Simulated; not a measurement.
Basis-set extrapolation for `F[C@H]1[C@H](F)[C@H]1F` (PBE0-D4/def2-TZVP geometry, frozen core, the Gaussian-basis code of the program). Multiplicity 1, RHF reference.

|  | def2-TZVPP | def2-QZVPP |
| --- | --- | --- |
| HF | -413.770710 | -413.788620 |
| MP2 correlation | -1.222398 | -1.326419 |
| CCSD(T) correlation | -1.286299 | not run |

Energies in hartree. Use E(X) = E(∞) + A·exp(−7.88·√X) for Hartree–Fock and E(X) = E(∞) + B·X^(−2.97) for correlation, with X = 3 and 4, and add CCSD(T) minus MP2 of the smaller set to the MP2 limit.

Question: What is the CCSD(T) energy at the basis-set limit?

Answer: HF limit: -413.788620 + (-0.017910) × 0.13774 = -413.79109. MP2 limit: -1.326419 + (-0.104021) × 0.74074 = -1.40347. Higher-order term: -1.286299 − (-1.222398) = -0.06390. Total: -415.25846 hartree, 126.4 kcal/mol below CCSD(T)/def2-TZVPP.

Wall-clock times of runs on this molecule (9 atoms): PBE0-D4/def2-TZVPP single point, 2.1 s; CCSD(T)/def2-TZVPP single point, 2.5 min. They ran on 4 threads of Arm Neoverse V1. The hosts were shared, and the program was a development build.
